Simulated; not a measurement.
For PtS (P4₂/mmc, No. 131), PBE-D3(BJ) (plane waves, PAW) gives:

```
Quantity               Value
-------------------  -------
lattice parameter a  3.473 Å
c axis length        6.115 Å
```

What does r²SCAN (PAW) give for the same quantities?


- lattice constant a: 3.495 Å (rises by 0.6 %)
- lattice parameter c: 6.111 Å (falls by 0.1 %)

Changes are worked out from the printed values.

Unless a cell is named, each level is at its own relaxed cell (PBE-D3(BJ) 18.44, r²SCAN 18.67 Å³/atom).

Levels without +SOC leave out spin–orbit coupling, which shifts energies and cells of such heavy elements.

The program's density-functional and Hartree–Fock values are scalar-relativistic unless marked +SOC, with PAW data made under PBE.
